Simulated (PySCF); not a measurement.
# Substituent chemical shifts

Parent skeleton `[CH2:1]1[CH2:2][O:3][CH2:4]1`; one hydrogen on atom 2 is replaced by X. Hydrogens on one atom are averaged.

[PySCF: PBE0/pcSseg-1 with gauge-including orbitals; structure optimised with GFN2-xTB; no solvent; non-relativistic Hamiltonian; rapidly exchanging positions averaged; one conformer]

Chemical shifts δ = σref − σ; ¹³C (186.93 ppm), ¹H (31.72 ppm) against TMS; ¹⁷O (336.08 ppm) against H2O, all at this level.

Parent (X = H): C1 23.3, C2 73.6, O3 16.4, C4 73.6, H(C1) 2.68, H(C2) 4.90, H(C4) 4.90 ppm. Effects are Δδ = δ(X) − δ(H), positive for deshielding.

Q: Give Δδ (ppm) for X = N-pyrrolyl, CF3, CHF2.

A: 
```
         X                SMILES     C1     C2     O3    C4  H(C1)  H(C2)  H(C4)
N-pyrrolyl  c1ccn([C@@H]2CCO2)c1  +12.7  +17.3  +69.0  -6.1  +0.33  +1.10  -0.11
       CF3   FC(F)(F)[C@@H]1CCO1   +1.4   +7.6  +14.9  -1.3  +0.17  -0.05  -0.01
      CHF2      FC(F)[C@@H]1CCO1   -1.9  +10.1  +15.9  -1.0  +0.23  -0.11  -0.06
```

Q: Which position responds most, and to which substituents?

A: O3: from +14.9 ppm with CF3 to +69.0 ppm with N-pyrrolyl.

Experimental scales use liquid or dissolved standards, which lie at an offset from isolated H2O (liquid H2O: subtract about 36 ppm).

Time and hardware: 4 timed runs behind this (PBE0/pcSseg-1 NMR shielding; inputs of 10 to 18 atoms) needed 4.3 to 39 s of wall time each, on one thread of Arm Neoverse N1 or Arm Neoverse V1 (where recorded). Some hosts were shared with other jobs, which can slow a run.
